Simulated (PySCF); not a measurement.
Molecule: `FC(F)=CCl`, C$_{2}$HClF$_{2}$.

Atom-mapped SMILES (the numbers label the heavy atoms): `[F:1][C:2]([F:3])=[CH:4][Cl:5]` (H(Xn): hydrogen on atom n).

Spin–spin couplings on one PBE0-D3(BJ)/def2-SVP geometry, PySCF 2.14, gas phase, non-relativistic, equivalent pairs averaged; isotopes ¹⁹F, ¹³C, ¹H; functional B3LYP.

Q: How do the couplings (Hz) change with the basis set? Times are CPU seconds on shared hosts with different chips, so compare them loosely. Far from the basis limit: pcJ-0, 6-31G*, def2-TZVP, cc-pVTZ.

A: 
```tsv
basis set	functions	¹J(F1,C2)	¹J(C2,F3)	¹J(C4,H(C4))	¹J(C2,C4)	²J(F1,F3)	²J(F1,C4)	²J(F3,C4)	core-s
pcJ-0	72	-502.1	-497.1	189.7	99.0	-263.5	-12.6	11.5	2.9
6-31G*	76	-233.1	-238.1	204.6	143.2	7.9	30.7	57.0	9
pcJ-1	149	-369.3	-368.6	211.2	146.0	-67.0	26.1	57.8	11
def2-TZVP	167	-398.1	-398.3	201.0	147.2	-104.2	25.5	56.5	9.2
cc-pVTZ	168	-354.8	-356.6	190.7	177.6	-108.9	19.3	46.0	24
aug-cc-pVTZ-J	272	-375.1	-374.7	214.2	143.6	-68.8	27.0	59.0	18
pcJ-2	282	-371.4	-370.7	211.7	141.2	-71.5	27.0	59.2	20
```

The Fermi-contact term samples the wavefunction at the nucleus, which is why sets with added tight s functions (names with J) are made for couplings.

Hardware for the timed runs behind this: one thread of Arm Neoverse N1 (where recorded). Some machines were shared with other jobs.
